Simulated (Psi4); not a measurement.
# CH5AlN (SMILES [CH3][Al][NH2]): a chain of runs, part 2 of 2

Psi4 1.11. Earlier steps stand in the parts before.

### 4 The singlet cation: a geometry optimisation at BP86-D3(BJ)/6-31G (density fitting) (run 3)

calc.inp

```
memory 1600 mb

molecule geom {
  1 1
  C     -1.62319915     1.93848862    -0.97654054
  Al     1.39156219     0.93247213     1.11781269
  N      2.11878172    -2.42864389     1.23890445
  H     -2.70616907     0.23805069    -1.53026809
  H     -0.99995236     2.93465774    -2.70395053
  H     -2.87476098     3.22239500     0.09103000
  H      3.60378520    -3.18308870     2.21409950
  H      1.09198769    -3.79955327     0.33833279
  units au
  symmetry c1
}

set {
  basis 6-31G
}

energy_value, wavefunction = opt('bp86-d3bj', return_wfn=True)
```

The run is started by

```sh
$ psi4 -i calc.inp -o calc.out -n 1
```

calc.out:

```text
Psi4 1.11 release

gradient() will perform analytic gradient computation.

   => Loading Basis Set <=

    Name: 6-31G
    Role: ORBITAL
    Keyword: BASIS

   => BP86-D3(BJ): Empirical Dispersion <=

        s6 =       1.000000
        s8 =       3.282200
        a1 =       0.394600
        a2 =       4.851600

         ---------------------------------------------------------
                                   SCF
                              RKS Reference
                        1 Threads,   1525 MiB Core
         ---------------------------------------------------------

  ==> Geometry <==

    Molecular point group: c1
    Full point group: C1

    Geometry (in Bohr), charge = 1, multiplicity = 1:

       Center              X                  Y                   Z               Mass
    ------------   -----------------  -----------------  -----------------  -----------------
         C           -2.413180932086     1.700296795024    -1.565731924260    12.000000000000
         AL           0.601580407914     0.694280305024     0.528621305740    26.981538530000
         N            1.328799937914    -2.666835714976     0.649713065740    14.003074004430
[... 4 lines of this table left out ...]
         H            0.302005907914    -4.037745094976    -0.250858594260     1.007825032230

  Running in c1 symmetry.

  Rotational constants: A =      0.84714  B =      0.18279  C =      0.15480 [cm^-1]
  Rotational constants: A =  25396.69979  B =   5479.93699  C =   4640.73371 [MHz]
  Nuclear repulsion =   89.572663954354866

  Charge       = 1
  Multiplicity = 1
  Electrons    = 30
  Nalpha       = 15
  Nbeta        = 15

  ==> Algorithm <==

  SCF Algorithm Type is DF.
  DIIS enabled.
  MOM disabled.
  Fractional occupation disabled.
  Guess Type is SAD.
  Energy threshold   = 1.00e-08
  Density threshold  = 1.00e-08
  Integral threshold = 1.00e-12

  ==> Primary Basis <==

  Basis Set: 6-31G
    Blend: 6-31G
    Number of shells: 27
    Number of basis functions: 41
    Number of Cartesian functions: 41
    Spherical Harmonics?: false
    Max angular momentum: 1

  ==> DFT Potential <==

   => LibXC <=

    Version 7.1.2

   => Composite Functional: BP86-D3BJ2B <=

    BP86 GGA Exchange-Correlation Functional

    Deriv               =              1
    GGA                 =           TRUE
    Meta                =          FALSE

    Exchange Hybrid     =          FALSE
    MP2 Hybrid          =          FALSE

   => Exchange Functionals <=

    1.0000     XC_GGA_X_B88

   => Correlation Functionals <=

    1.0000     XC_GGA_C_P86

   => LibXC Density Thresholds  <==

    XC_GGA_C_P86:  1.00E-15
    XC_GGA_X_B88:  1.00E-15

   => Molecular Quadrature <=

    Radial Scheme          =       TREUTLER
    Pruning Scheme         =           NONE
    Nuclear Scheme         =       TREUTLER

    Blocking Scheme        =         OCTREE
    BS radius alpha        =              1
    Pruning alpha          =              1
    Radial Points          =             75
    Spherical Points       =            302
    Total Points           =         174223
    Total Blocks           =           1346
    Max Points             =            256
    Max Functions          =             41
    Weights Tolerance      =       1.00E-15

   => Loading Basis Set <=

    Name: (6-31G AUX)
    Role: JKFIT
    Keyword: DF_BASIS_SCF

  ==> Integral Setup <==

  DFHelper Memory: AOs need 0.007 GiB; user supplied 0.943 GiB.
  SCF_SUBTYPE=INCORE selected. In-core MEM_DF algorithm will be used.
  Using in-core AOs.

  ==> MemDFJK: Density-Fitted J/K Matrices <==

    J tasked:                   Yes
    K tasked:                    No
    wK tasked:                   No
    Memory [MiB]:               965
    Algorithm:                 Core
    Schwarz Cutoff:           1E-12
    Mask sparsity (%):       0.7139
    Fitting Condition:        1E-10

   => Auxiliary Basis Set <=

  Basis Set: (6-31G AUX)
    Blend: CC-PVDZ-JKFIT
    Number of shells: 129
    Number of basis functions: 417
    Number of Cartesian functions: 417
    Spherical Harmonics?: false
    Max angular momentum: 3

  Cached 100.0% of DFT collocation blocks in 0.175 [GiB].

  Minimum eigenvalue in the overlap matrix is 2.0763362154E-02.
  Reciprocal condition number of the overlap matrix is 4.4568180584E-03.
    Using symmetric orthogonalization.

  ==> Pre-Iterations <==

  SCF Guess: Superposition of Atomic Densities via on-the-fly atomic UHF (no occupation information).

   -------------------------
    Irrep   Nso     Nmo
   -------------------------
     A         41      41
   -------------------------
    Total      41      41
   -------------------------

  ==> Iterations <==

                           Total Energy        Delta E     RMS |[F,P]|

[... 9 lines left out ...]
   @DF-RKS iter   9:  -338.00427256321558   -1.32525e-07   2.15201e-06 DIIS
[... 42 lines left out ...]
    DFT Exchange-Correlation Energy =     -32.5543859337844168
[... 148 lines left out ...]
	   Step    Total Energy     Delta E     Max Force     RMS Force      Max Disp      RMS Disp   ~
[... 147 lines left out ...]
   @DF-RKS iter   6:  -338.01920441797245   -1.09251e-06   1.59205e-06 DIIS
[... 23 lines left out ...]
    DFT Exchange-Correlation Energy =     -32.5716661255525821
[... 117 lines left out ...]
	   Step    Total Energy     Delta E     Max Force     RMS Force      Max Disp      RMS Disp
[... 116 lines left out ...]
   @DF-RKS iter   6:  -338.02971642384796   -2.77154e-07   1.25489e-06 DIIS
[... 23 lines left out ...]
    DFT Exchange-Correlation Energy =     -32.5924754837921498
[... 117 lines left out ...]
	   Step    Total Energy     Delta E     Max Force     RMS Force      Max Disp      RMS Disp
[... 116 lines left out ...]
   @DF-RKS iter   6:  -338.03397045137683   -4.50483e-08   1.38016e-06 DIIS
[... 23 lines left out ...]
    DFT Exchange-Correlation Energy =     -32.5965156224399806
[... 213 lines left out ...]
   @DF-RKS iter   0:  -337.99982244075289   -3.38000e+02   3.01786e-03
[... 15 lines left out ...]
    Final Occupation by Irrep:
[... 31 lines left out ...]
 Dipole Y            :         -1.3380787            1.2613501           -0.0767286
[... 204 lines left out ...]
   @DF-RKS iter   1:  -337.90907965098137   -6.51240e-01   1.07592e-02 ADIIS/DIIS
[... 9 lines left out ...]
   @DF-RKS iter  11:  -338.01462677164903   -1.01750e-11   5.06601e-09 DIIS
[... 23 lines left out ...]
    Total Energy =                       -338.0146267716490343
[... 217 lines left out ...]
                           Total Energy        Delta E     RMS |[F,P]|
[... 10 lines left out ...]
   @DF-RKS iter   9:  -338.01208640334170    0.00000e+00   6.01402e-09 DIIS
[... 23 lines left out ...]
    Total Energy =                       -338.0120864033416979
[... 223 lines left out ...]
                           Total Energy        Delta E     RMS |[F,P]|
[... 10 lines left out ...]
  Energy and wave function converged.
[... 37 lines left out ...]
 Dipole X            :         -0.5666971            0.2170986           -0.3495985
[... 193 lines left out ...]
   @DF-RKS iter   0:  -338.01285634544013   -3.38013e+02   2.88836e-04
[... 15 lines left out ...]
    Final Occupation by Irrep:
[... 31 lines left out ...]
 Dipole Y            :         -1.7779977            1.4336978           -0.3443000
[... 177 lines left out ...]
   @DF-RKS iter   2:  -338.01409106782484    6.84121e-08   1.01342e-05 DIIS
[... 15 lines left out ...]
   @DF-RKS iter   8:  -337.72935910348707    1.70530e-13   3.24501e-09 DIIS
[... 23 lines left out ...]
    Total Energy =                       -337.7293591034870701
[... 206 lines left out ...]
                           Total Energy        Delta E     RMS |[F,P]|
[... 16 lines left out ...]
    Final Occupation by Irrep:
[... 31 lines left out ...]
 Dipole Y            :         -4.1299982            3.9363862           -0.1936119
[... 193 lines left out ...]
   @DF-RKS iter   1:  -337.72936148422292    9.42407e-07   4.63263e-06 DIIS
[... 23 lines left out ...]
    Nuclear Repulsion Energy =             76.5508852188193316
[... 65 lines left out ...]
    Weights Tolerance      =       1.00E-15
[... 151 lines left out ...]
   @DF-RKS iter   3:  -337.72936263893746   -7.34412e-06   3.85642e-06 DIIS
[... 23 lines left out ...]
    Two-Electron Energy =                 228.5837557755510829
[... 113 lines left out ...]
	Measures of convergence in internal coordinates in au.
[... 87 lines left out ...]
   @DF-RKS iter   6:  -337.72936374690619   -2.90527e-10   8.96468e-08 DIIS
[... 23 lines left out ...]
    Empirical Dispersion Energy =          -0.0110205512944262
[... 118 lines left out ...]
	  Convergence Criteria     1.00e-06 *    3.00e-04 *             o    1.20e-03 *             o
[... 98 lines left out ...]
   @DF-RKS iter   7:  -337.72936471980660   -1.73372e-11   1.28699e-08 DIIS
[... 23 lines left out ...]
    VV10 Nonlocal Energy =                  0.0000000000000000
[... 187 lines left out ...]
    Weights Tolerance      =       1.00E-15
[... 29 lines left out ...]
   @DF-RKS iter   8:  -337.72936558015766   -3.41061e-13   6.84525e-09 DIIS
[... 42 lines left out ...]
    Total Energy =                       -337.7293655801576620
[... 1 line left out ...]
Computation Completed

Properties will be evaluated at   0.000000,   0.000000,   0.000000 [a0]

Properties computed using the SCF density matrix

 Multipole Moments:

 ------------------------------------------------------------------------------------
     Multipole            Electronic (a.u.)      Nuclear  (a.u.)        Total (a.u.)
 ------------------------------------------------------------------------------------

 L = 1.  Multiply by 2.5417464519 to convert [e a0] to [Debye]
 Dipole X            :          1.8015786           -1.4861845            0.3153941
 Dipole Y            :         -4.1160614            3.9235259           -0.1925356
 Dipole Z            :         -6.0911444            5.7055773           -0.3855672
 Magnitude           :                                                    0.5340463

 ------------------------------------------------------------------------------------

	total time  =          1 seconds =       0.02 minutes

         ------------------------------------------------------------
                                   SCF GRAD
         ------------------------------------------------------------

  ==> Geometry <==

    Molecular point group: c1
    Full point group: C1

    Geometry (in Bohr), charge = 1, multiplicity = 1:

       Center              X                  Y                   Z               Mass
    ------------   -----------------  -----------------  -----------------  -----------------
         C           -1.939753173066     2.558009849754     0.422439956175    12.000000000000
         AL           0.315966688872    -0.719740154539    -1.792985080399    26.981538530000
         N            1.246305446280    -1.322961070345     2.392134920337    14.003074004430
[... 4 lines of this table left out ...]
         H            2.293479104389     0.695269182679     3.964841002608     1.007825032230

  Nuclear repulsion =   76.550738570759663

   => Molecular Quadrature <=

    Radial Scheme          =       TREUTLER
    Pruning Scheme         =           NONE
    Nuclear Scheme         =       TREUTLER

    Blocking Scheme        =         OCTREE
    BS radius alpha        =              1
    Pruning alpha          =              1
    Radial Points          =             75
    Spherical Points       =            302
    Total Points           =         174954
    Total Blocks           =           1374
    Max Points             =            256
    Max Functions          =             40
    Weights Tolerance      =       1.00E-15

  -Total Gradient:
     Atom            X                  Y                   Z
    ------   -----------------  -----------------  -----------------
       1        0.040172055604    -0.035359582224    -0.052130608005
       2       -0.002524264944    -0.022768608771    -0.069405387543
       3       -0.040413753578    -0.045888828191     0.005115673906
[... 4 lines of this table left out ...]
       8        0.028583255807     0.073235848865     0.056223800877

	total time  =          0 seconds =       0.00 minutes

    			-----------------------------------------

    			 OPTKING 3.0: for geometry optimizations

    			        with contributions from

    			-----------------------------------------

	                            ===> Fragment 1 <==

	 Z (Atomic Numbers)          Masses                          Geom
	       6.000000            12.000000         -1.93975317  2.55800985  0.42243996
	      13.000000            26.981539          0.31596669 -0.71974015 -1.79298508
	       7.000000            14.003074          1.24630545 -1.32296107  2.39213492
[... 4 lines of this table left out ...]
	       1.000000             1.007825          2.29347910  0.69526918  3.96484100

	 - Coordinate -           - BOHR/RAD -       - ANG/DEG -
	 R(1,2)           =         4.554122           2.409937
	 R(1,4)           =         2.980887           1.577417
	 R(1,5)           =         2.939637           1.555589
[... 20 lines of this table left out ...]
	 D(6,1,3,8)       =         2.172429         124.470995

	        --- Internal Coordinate Step in ANG or DEG, aJ/ANG or AJ/DEG ---
	-------------------------------------------------------------------------------
	           Coordinate      Previous         Force          Change          New
	           ----------      --------        ------          ------        ------
	               R(1,2)       2.40994       -0.15688       -0.00000       2.40993
	               R(1,4)       1.57742       -0.72237       -0.00000       1.57742
	               R(1,5)       1.55559       -0.74735       -0.00000       1.55559
[... 20 lines of this table left out ...]
	           D(6,1,3,8)     124.47099        0.00026       -0.00158     124.46941
	-------------------------------------------------------------------------------

	                                 ==> Convergence Check <==

	Measures of convergence in internal coordinates in au.

	Criteria marked as inactive (o), active & met (*), and active & unmet ( ).

	----------------------------------------------------------------------------------------------
	   Step    Total Energy     Delta E     Max Force     RMS Force      Max Disp      RMS Disp
	----------------------------------------------------------------------------------------------
	  Convergence Criteria     1.00e-06 *    3.00e-04 *             o    1.20e-03 *             o
	----------------------------------------------------------------------------------------------
	    46    -337.72936558   -8.60e-07 *    9.63e-02      3.93e-02 o    9.98e-04 *    2.04e-04 o  ~
	----------------------------------------------------------------------------------------------

Next Geometry in Ang
	Fragment 1 (Ang)

	    C  -1.0264645257   1.3536451257   0.2235024812
	   Al   0.1681297555  -0.3801392345  -0.9489829500
	    N   0.6595487831  -0.7000948115   1.2657747900
[... 4 lines of this table left out ...]
	    H   1.2131119284   0.3676957486   2.0986818315

    Structure for next step:
    Molecular point group: c1
    Full point group: C1

    Geometry (in Bohr), charge = 1, multiplicity = 1:

    C           -1.940538104888     2.557404578104     0.422560338195
    AL           0.316917917526    -0.718973023366    -1.793116012792
    N            1.245565292579    -1.323601436188     2.392169549957
[... 4 lines of this table left out ...]
    H            2.291648030397     0.694230281725     3.966135746318

PsiException: Could not converge geometry optimization in 50 iterations.

psi4.driver.p4util.exceptions.OptimizationConvergenceError: Could not converge geometry optimization in 50 iterations.

Printing out the relevant lines from the Psithon --> Python processed input file:
      units au
      symmetry c1
    ""","geom")
    core.IO.set_default_namespace("geom")
    core.set_global_option("BASIS", "6-31G")
--> energy_value, wavefunction = opt('bp86-d3bj', return_wfn=True)

!-------------------------------------------------------------!
!                                                             !
!  Could not converge geometry optimization in 50 iterations. !
!                                                             !
!-------------------------------------------------------------!

    Psi4 run time: 0:01:42.84

[set-up sections that repeat, and orbital energies of the middle runs, are left out above]
```

Wall time 1.7 min (1 thread of Intel Xeon 6975P-C (Granite Rapids), shared host); peak memory 0.44 GiB.

The iterations ended before the threshold was met.

### 5 Outcome

The summary covers parts 1 to 2.

| quantity | value |
| --- | --- |
| run 1, UBP86-D3(BJ)/6-31G: total energy at the end | -338.27290 Eh |
| run 1, UBP86-D3(BJ)/6-31G: dipole moment | 1.03 D |
| run 1, UBP86-D3(BJ)/6-31G: HOMO energy (highest over α and β) | -4.22 eV |
| run 1, UBP86-D3(BJ)/6-31G: LUMO energy (lowest over α and β) | -2.74 eV |
| run 1, UBP86-D3(BJ)/6-31G: dispersion energy | -19.98 kJ/mol |
| run 1, UBP86-D3(BJ)/6-31G: ⟨S²⟩ | 0.753 |
| singlet cation, run 2: total energy | -338.00427 Eh |
| singlet cation, run 2: HOMO energy | -11.47 eV |
| singlet cation, run 2: LUMO energy | -10.21 eV |
| singlet cation, run 2: HOMO–LUMO gap | 1.26 eV |
| singlet cation, run 2: dispersion energy | -19.98 kJ/mol |
| singlet cation, run 3 | no result (not converged) |

What this shows: The optimisation (run 1, UBP86-D3(BJ)/6-31G) took 6 steps and changed the energy by -0.051 eV. 1 of the 3 runs did not end normally.
